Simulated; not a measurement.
Born–Oppenheimer molecular dynamics of BCl2H2 (5 atoms, charge 0, multiplicity 2). It starts at the highest image of a converged band. Of that band: A vibrational analysis at the climbing image gives 2 clearly imaginary modes (1052i, 76i cm⁻¹): a point of higher order. A lower path may pass nearby, or the ends, which weren't checked, may share the extra mode.

Theory: UKS BLYP/6-31G*.

| Item | Value |
| --- | --- |
| ensemble | NVE (velocity Verlet) |
| time step | 0.5 fs |
| steps asked | 200 |
| starting velocities drawn for | 100 K |
| seed | 2314 |

Frames 2.5 fs apart, positions in Å, forces in eV/Å.

Velocities at 50 fs (Å/ps):

```
B 0.58 -1.62 -4.15
H -1.97 0.69 24.08
Cl 1.44 0.17 -0.75
Cl -1.28 0.17 -0.34
H -9.82 4.82 59.00
```

```xyz
5
Properties=species:S:1:pos:R:3:forces:R:3 time_fs=50 energy_less_start_eV=-0.200 T=614
B 0.007 -0.034 -0.011 0.02 -0.14 -1.16
H -0.025 -0.159 1.142 0.14 0.02 0.81
Cl 1.542 0.007 -0.912 -0.26 0.05 0.29
Cl -1.531 0.007 -0.889 0.10 0.07 0.07
H -0.438 0.217 4.144 0.00 0.00 0.00
5
Properties=species:S:1:pos:R:3:forces:R:3 time_fs=52.5 energy_less_start_eV=-0.192 T=594
B 0.009 -0.039 -0.023 -0.05 -0.24 0.67
H -0.025 -0.155 1.208 0.18 0.16 -0.98
Cl 1.545 0.007 -0.913 -0.26 0.03 0.26
Cl -1.534 0.007 -0.890 0.13 0.05 0.06
H -0.462 0.229 4.291 0.00 0.00 0.00
5
Properties=species:S:1:pos:R:3:forces:R:3 time_fs=55 energy_less_start_eV=-0.170 T=540
B 0.010 -0.045 -0.032 -0.05 -0.16 1.10
H -0.015 -0.142 1.221 0.14 0.14 -1.36
Cl 1.548 0.008 -0.914 -0.25 0.01 0.21
Cl -1.537 0.008 -0.891 0.16 0.02 0.05
H -0.487 0.241 4.439 0.00 0.00 0.00
5
Properties=species:S:1:pos:R:3:forces:R:3 time_fs=57.5 energy_less_start_eV=-0.218 T=662
B 0.011 -0.051 -0.035 -0.01 0.04 -0.03
H 0.004 -0.122 1.161 0.06 0.00 -0.18
Cl 1.550 0.008 -0.915 -0.25 -0.02 0.15
Cl -1.539 0.008 -0.892 0.19 -0.02 0.07
H -0.511 0.253 4.586 0.00 0.00 0.00
5
Properties=species:S:1:pos:R:3:forces:R:3 time_fs=60 energy_less_start_eV=-0.174 T=549
B 0.012 -0.058 -0.039 0.01 0.23 -1.75
H 0.026 -0.102 1.095 -0.01 -0.13 1.61
Cl 1.553 0.009 -0.916 -0.22 -0.05 0.07
Cl -1.542 0.009 -0.892 0.22 -0.05 0.08
H -0.536 0.265 4.732 0.00 0.00 0.00
5
Properties=species:S:1:pos:R:3:forces:R:3 time_fs=62.5 energy_less_start_eV=-0.202 T=620
B 0.013 -0.063 -0.051 0.04 0.27 -0.81
H 0.049 -0.089 1.109 -0.09 -0.12 0.80
Cl 1.554 0.009 -0.916 -0.15 -0.07 -0.05
Cl -1.544 0.009 -0.892 0.20 -0.08 0.06
H -0.560 0.277 4.879 0.00 0.00 0.00
5
Properties=species:S:1:pos:R:3:forces:R:3 time_fs=65 energy_less_start_eV=-0.186 T=580
B 0.014 -0.067 -0.068 0.10 0.28 1.10
H 0.065 -0.083 1.167 -0.20 -0.11 -0.96
Cl 1.556 0.009 -0.917 -0.06 -0.08 -0.16
Cl -1.545 0.009 -0.893 0.16 -0.09 0.02
H -0.585 0.289 5.026 0.00 0.00 0.00
5
Properties=species:S:1:pos:R:3:forces:R:3 time_fs=67.5 energy_less_start_eV=-0.160 T=514
B 0.015 -0.069 -0.079 0.07 0.28 1.56
H 0.071 -0.083 1.176 -0.22 -0.11 -1.30
Cl 1.557 0.010 -0.918 0.01 -0.08 -0.24
Cl -1.546 0.010 -0.893 0.14 -0.09 -0.02
H -0.609 0.301 5.172 0.00 0.00 0.00
5
Properties=species:S:1:pos:R:3:forces:R:3 time_fs=70 energy_less_start_eV=-0.205 T=627
B 0.018 -0.070 -0.082 -0.04 0.28 0.42
H 0.063 -0.091 1.113 -0.15 -0.13 -0.09
Cl 1.558 0.010 -0.919 0.05 -0.07 -0.27
Cl -1.548 0.010 -0.893 0.15 -0.08 -0.06
H -0.633 0.312 5.319 0.00 0.00 0.00
5
Properties=species:S:1:pos:R:3:forces:R:3 time_fs=72.5 energy_less_start_eV=-0.162 T=519
B 0.019 -0.069 -0.083 -0.16 0.28 -1.30
H 0.047 -0.106 1.050 -0.05 -0.16 1.67
Cl 1.560 0.010 -0.921 0.05 -0.05 -0.27
Cl -1.548 0.010 -0.894 0.15 -0.06 -0.09
H -0.658 0.324 5.465 0.00 0.00 0.00
5
Properties=species:S:1:pos:R:3:forces:R:3 time_fs=75 energy_less_start_eV=-0.199 T=611
B 0.020 -0.066 -0.089 -0.19 0.16 -0.38
H 0.027 -0.131 1.071 0.01 -0.11 0.78
Cl 1.561 0.009 -0.923 0.05 -0.02 -0.25
Cl -1.549 0.009 -0.894 0.13 -0.03 -0.15
H -0.682 0.336 5.612 0.00 0.00 0.00
5
Properties=species:S:1:pos:R:3:forces:R:3 time_fs=77.5 energy_less_start_eV=-0.185 T=576
B 0.020 -0.063 -0.098 -0.22 -0.08 1.39
H 0.008 -0.161 1.136 0.09 0.06 -0.97
Cl 1.563 0.009 -0.925 0.03 0.01 -0.21
Cl -1.549 0.009 -0.895 0.09 0.01 -0.21
H -0.706 0.348 5.758 0.00 0.00 0.00
```

Of the whole run (100 fs, mean temperature of the second half 577 K): The conserved energy stayed within 0.11 meV per atom of its start (net change -0.083 meV per atom), so the integration is sound. The kinetic energy rose, since the run started high on the potential surface and went downhill. It ends in pieces (BCl2H + H), so much of that is their flight and rotation, not heat. A run of 0.1 ps of so small a system gives no equilibrium averages.

Time of the run: 3 min on 1 thread of Intel(R) Xeon(R) 6975P-C (Granite Rapids) (shared host), peak memory 0.13 GiB.
